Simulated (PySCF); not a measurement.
Protons, H atoms and electrons added to or taken from c1ccsc1. Isolated molecules, 0 K electronic values unless said otherwise. One relaxed conformer stands for each flexible species; it need not be the lowest. Strings in code marks are SMILES.

The HOMO from two functionals at the same geometries (B3LYP-D3(BJ)/def2-TZVP), both in PySCF: PBE-D3(BJ)/def2-TZVP and TPSSh-D3(BJ)/def2-TZVP. 

```tsv
species	TPSSh-D3(BJ)/def2-TZVP (eV)
neutral parent (`c1cccs1`)	-6.25
proton added at C1 (`C1=CC[CH+]S1` (not the most basic site))	-12.69
proton added at C3 (`C1=CSC[CH+]1`)	-12.93
proton added at S4 (`c1[sH+]ccc1` (not the most basic site))	-12.34
```

**Question.** What does PBE-D3(BJ)/def2-TZVP give for each?

**Answer.** 
- neutral parent (`c1cccs1`): -5.85
- proton added at C1 (`C1=CC[CH+]S1` (not the most basic site)): -12.30
- proton added at C3 (`C1=CSC[CH+]1`): -12.53
- proton added at S4 (`c1[sH+]ccc1` (not the most basic site)): -11.93
Over these rows, drawn at random from the members with no instability flagged (it was tested for open shells, ions and some series alone), PBE minus TPSSh-D3(BJ): mean +0.40 eV, from +0.39 eV to +0.41 eV.
